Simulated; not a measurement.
Input file:

```yaml
crystal:
  periodic: [false, false, false]
  atoms:
    - {symbol: N, position_ang: [0.000000, -0.294753, 1.597255]}
    - {symbol: O, position_ang: [0.000000, 0.427443, 0.529787]}
    - {symbol: Si, position_ang: [0.000000, -0.096502, -1.098380]}
basis:
  gaussian: {orbitals: 6-31G}
magnetization: {spin_polarized: true, initial_magnetization: 6}
correlation: {method: ccsdt, electrons: all}
accuracy: high
scf: {omitted_lower_state_checks: [cluster_reference]}
```

```sh
$ dft run in.yaml --threads 1 --pin off --events-out ev --progress --plain --max-ram 2393MiB
```

(1) One thing in this input was set wrong on purpose, beside settings that are merely unusual. What is the gravest fault, and what does the program do?

## Answers

(1) Multiplicity of wrong parity. How the run ends: refused.
```
Error: a molecule whose nuclei and cores have a total charge of 29 cannot have a net charge of 0 together with 6 unpaired electrons
```

Timing: the CCSDT/6-31G run behind this (3 atoms in its input) lasted 0.03 s of wall time on one thread of Arm Neoverse V1. The host was shared with other jobs. The program was a development build.
